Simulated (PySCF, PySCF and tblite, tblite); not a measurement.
# C₄H₉+: a path driven as a shift of bonds, and NMR exchange, part 3 of 3

PySCF and tblite. Atoms count from 0.

### Step 19. Single-point energy, saddle of leg 1: PBE0/pcSseg-1 in benzene

Job settings and geometry (Å):

```
{"job": {"kind": "sp", "xc": "PBE0", "basis": "pcSseg-1", "solvent": "benzene", "pop": false}, "charge": 1, "multiplicity": 1}
C      1.411672    -0.277380    -0.266094
C      0.042927     0.352493    -0.191985
C     -0.303212     1.109591     0.934930
C     -1.148044    -0.708147    -0.303370
H      1.526746    -0.842893    -1.186603
H      2.189595     0.483338    -0.235706
H      1.583275    -0.953166     0.569807
H     -0.181366     0.934339    -1.105859
H      0.334351     1.168229     1.812107
H     -1.256319     1.620864     0.997608
H     -2.125356    -0.239325    -0.367274
H     -1.113357    -1.372905     0.554240
H     -0.960911    -1.275039    -1.211801
```

The log of the run:

```text
coarse grid: 9928 points
cycle   1  E = -157.2630039825  dE =  4.300e-01  |g| = 3.382e-01  |ddm| = 2.853e+00
cycle   2  E = -157.2332548626  dE =  2.975e-02  |g| = 4.836e-01  |ddm| = 6.872e-01
cycle   3  E = -157.2952965746  dE = -6.204e-02  |g| = 6.498e-02  |ddm| = 3.677e-01
cycle   4  E = -157.2961844294  dE = -8.879e-04  |g| = 2.612e-02  |ddm| = 6.335e-02
cycle   5  E = -157.2963453626  dE = -1.609e-04  |g| = 2.704e-03  |ddm| = 1.892e-02
cycle   6  E = -157.2963470128  dE = -1.650e-06  |g| = 5.389e-04  |ddm| = 2.584e-03
final grid: 93184 points
cycle   7  E = -157.3209451025  dE = -2.840e-05  |g| = 6.704e-03  |ddm| = 2.387e-02
cycle   8  E = -157.3209432333  dE =  1.869e-06  |g| = 7.305e-03  |ddm| = 1.021e-02
cycle   9  E = -157.3209567133  dE = -1.348e-05  |g| = 8.922e-04  |ddm| = 5.449e-03
cycle  10  E = -157.3209569150  dE = -2.017e-07  |g| = 1.785e-04  |ddm| = 7.273e-04
cycle  11  E = -157.3209569231  dE = -8.138e-09  |g| = 3.555e-05  |ddm| = 1.600e-04
cycle  12  E = -157.3209569234  dE = -2.853e-10  |g| = 1.271e-05  |ddm| = 3.753e-05
converged SCF energy = -157.3209569234
```

It took 3.5 s on 1 thread of Arm Neoverse V1, shared host; peak memory 0.56 GiB.

Key values: HOMO -12.58 eV, LUMO -6.95 eV.

### Step 20. Shieldings, end: PBE0/pcSseg-1 in benzene

Job settings and geometry (Å):

```
{"job": {"kind": "nmr", "xc": "PBE0", "basis": "pcSseg-1", "solvent": "benzene", "pop": false}, "charge": 1, "multiplicity": 1}
C      1.377245    -0.444092    -0.233808
C      0.001022     0.000665    -0.165858
C     -0.299355     1.383962     0.138704
C     -1.075090    -0.938537    -0.403284
H      1.571304    -0.902106    -1.210157
H      2.105888     0.339100    -0.042141
H      1.533382    -1.275443     0.462839
H      0.202256     2.040027    -0.581532
H      0.164494     1.664421     1.091026
H     -1.361904     1.610467     0.165606
H     -1.755187    -0.949411     0.455813
H     -0.740061    -1.949076    -0.621690
H     -1.712418    -0.574157    -1.216862
```

The log of the run:

```text
coarse grid: 9928 points
cycle   1  E = -157.3207764387  dE =  4.968e-01  |g| = 3.720e-01  |ddm| = 2.924e+00
cycle   2  E = -157.3121195937  dE =  8.657e-03  |g| = 4.259e-01  |ddm| = 5.714e-01
cycle   3  E = -157.3532070950  dE = -4.109e-02  |g| = 3.822e-02  |ddm| = 2.857e-01
cycle   4  E = -157.3535160363  dE = -3.089e-04  |g| = 1.714e-02  |ddm| = 4.598e-02
cycle   5  E = -157.3535955820  dE = -7.955e-05  |g| = 9.870e-04  |ddm| = 1.504e-02
cycle   6  E = -157.3535958460  dE = -2.640e-07  |g| = 1.516e-04  |ddm| = 1.173e-03
final grid: 93184 points
cycle   7  E = -157.3766488932  dE = -2.794e-05  |g| = 6.713e-03  |ddm| = 2.209e-02
cycle   8  E = -157.3766489107  dE = -1.750e-08  |g| = 6.749e-03  |ddm| = 1.007e-02
cycle   9  E = -157.3766606797  dE = -1.177e-05  |g| = 3.890e-04  |ddm| = 5.131e-03
cycle  10  E = -157.3766607123  dE = -3.260e-08  |g| = 1.349e-04  |ddm| = 4.083e-04
cycle  11  E = -157.3766607168  dE = -4.451e-09  |g| = 8.471e-06  |ddm| = 9.697e-05
cycle  12  E = -157.3766607168  dE = -1.620e-11  |g| = 1.658e-06  |ddm| = 1.106e-05
converged SCF energy = -157.3766607168

GIAO shielding tensors (ppm)
atom      isotropic    diamagn.    paramagn.     s11        s22        s33       span
  0 C      134.932     251.428    -116.496     90.974    150.978    162.845     71.871
  1 C     -162.700     264.174    -426.874   -325.264   -325.219    162.385    487.649
  2 C      134.952     251.526    -116.574     90.993    151.042    162.822     71.829
  3 C      134.922     251.385    -116.463     90.986    150.943    162.837     71.852
  4 H       27.445      27.942      -0.497     24.122     26.536     31.677      7.556
  5 H       27.683      29.747      -2.064     24.344     27.944     30.760      6.416
  6 H       27.446      28.397      -0.951     24.120     26.528     31.689      7.569
  7 H       27.447      28.046      -0.599     24.122     26.525     31.696      7.574
  8 H       27.443      28.513      -1.070     24.119     26.525     31.686      7.567
  9 H       27.679      29.783      -2.104     24.340     27.947     30.749      6.409
 10 H       27.447      28.415      -0.968     24.123     26.535     31.682      7.560
 11 H       27.678      29.648      -1.970     24.340     27.950     30.746      6.406
 12 H       27.446      27.940      -0.494     24.122     26.528     31.690      7.568
```

It took 6.5 s on 1 thread of Arm Neoverse V1, shared host; peak memory 0.56 GiB.

Key values: HOMO -13.53 eV, LUMO -5.85 eV.

### Step 21. Second level: PBE0/pcSseg-1 + D3(BJ), IEF-PCM benzene

Job settings and geometry (Å):

```
{"job": {"smiles": "C[CH+]CC", "charge": 1, "mult": 1, "motion": "shift", "what": "1,2-shift in a cation", "atoms": [3, 2, 1], "drives": [{"terms": [["d", [3, 2], 1], ["d", [3, 1], -1]], "neg": true, "n": 14}], "study": "path", "level": {"kind": "nmr", "xc": "PBE0", "basis": "pcSseg-1", "wide": true, "solvent": "benzene"}, "fields": [60, 100, 800], "first": 1, "seed": 795, "refine": {"xc": "B3LYP", "basis": "def2-SVP"}, "kind": "pathvar"}, "charge": 1, "multiplicity": 1}
C      1.532146    -0.262397    -0.500447
C      0.281311     0.484359    -0.585939
C     -0.552489     0.763971     0.540932
C     -1.264710    -0.506855    -0.060876
H      1.738370    -0.869305    -1.380465
H      2.321859     0.498781    -0.468342
H      1.618374    -0.857470     0.405868
H      0.067218     0.990583    -1.522581
H     -0.143003     0.581218     1.527736
H     -1.172009     1.652077     0.509635
H     -2.325775    -0.267438    -0.140099
H     -1.078576    -1.362934     0.582644
H     -0.996314    -0.816039    -1.087221
```

The log of the run:

```text
stationary points (kcal/mol above the start)
  n  kind          group   xTB      DFT    lowest mode
  0  minimum      C1       0.00     0.00     121.6
  1  saddle       C1      22.32    20.11    -373.4
  2  minimum      C3h    -17.90   -14.75      71.5

GFN2-xTB energies: T/K, barrier G, reaction G (kcal/mol), k forward, k back (1/s)
 150.00    21.34   -18.95   2.56e-19   3.82e-46
 200.00    21.36   -19.03    1.9e-11   1.84e-31
 250.00    21.40   -19.11   1.03e-06   1.23e-22
 298.15    21.44   -19.18     0.0012   6.31e-17
 350.00    21.49   -19.25      0.279   1.59e-12
 400.00    21.54   -19.32       14.1   2.35e-09
 500.00    21.68   -19.45   3.49e+03   6.64e-05

PBE0/pcSseg-1 + D3(BJ) energies: T/K, barrier G, reaction G (kcal/mol), k forward, k back (1/s)
 150.00    20.04   -16.06   2.01e-17   4.86e-40
 200.00    20.06   -16.14      5e-10   6.97e-27
 250.00    20.09   -16.22   1.41e-05   5.65e-19
 298.15    20.14   -16.29     0.0108   7.44e-14
 350.00    20.19   -16.36       1.81   6.57e-10
 400.00    20.24   -16.43       72.4   4.57e-07
 500.00    20.38   -16.56   1.29e+04     0.0045

PBE0/pcSseg-1 + D3(BJ), IEF-PCM benzene energies: T/K, barrier G, reaction G (kcal/mol), k forward, k back (1/s)
 150.00    19.13   -15.80   4.26e-16   2.47e-38
 200.00    19.15   -15.88   4.95e-09   1.32e-25
 250.00    19.18   -15.96   8.84e-05   5.96e-18
 298.15    19.23   -16.03     0.0503   5.36e-13
 350.00    19.28   -16.11        6.7   3.53e-09
 400.00    19.33   -16.17        228   1.99e-06
 500.00    19.46   -16.30   3.23e+04     0.0146
```

Run time: 3.3 min. Hardware: 1 thread of Arm Neoverse V1, shared host; peak memory 0.75 GiB. This counts the runs that the step sums up.

Barriers by level (kcal/mol; entropies in cal/(mol K)). Zero-point and thermal terms come from xTB in every row. ΔG‡ leaves symmetry out; the rate counts one path; effective ΔG‡, where given, is the barrier that would give that rate by Eyring's equation alone:

```
                                  level    ΔE‡  with zero-point    ΔH‡   ΔS‡  ΔG‡ (298 K)  ΔE of reaction  k at 298 K (1/s)  effective ΔG‡
                               GFN2-xTB  22.32            21.34  21.15  -1.0        21.44          -17.90            0.0012          21.44
                 PBE0/pcSseg-1 + D3(BJ)  21.02            20.04  19.85  -1.0        20.14          -15.01             0.011          20.14
PBE0/pcSseg-1 + D3(BJ), IEF-PCM benzene  20.11            19.13  18.94  -1.0        19.23          -14.75              0.05          19.23
```

### Step 22. Outcome

This closing draws on all 3 parts.

| quantity | value |
| --- | --- |
| barrier (PBE0/pcSseg-1 + D3(BJ)) | ΔE‡ 21.0, ΔG‡(298 K) 20.1 kcal/mol |
| barrier (GFN2-xTB) | ΔE‡ 22.3 kcal/mol |
| rate at 298 K | 0.011 s⁻¹ |
| end of the path | -15.0 kcal/mol from the start |
| stages that failed or stayed incomplete | 2 |

**Reading.** DFT puts the top 21.0 kcal/mol above the start (xTB: 22.3); the rate from the DFT barrier is 0.011 s⁻¹ at 298 K. An error of 1.4 kcal/mol changes that rate tenfold. It was not proven that each saddle links the two ends. The DFT refinement failed, so xTB geometries stand. PBE0/def2-TZVP + D3(BJ) moves the barrier from 21.0 to 21.5 kcal/mol. PBE0/pcSseg-1 + D3(BJ), IEF-PCM benzene moves the barrier from 21.0 to 20.1 kcal/mol.
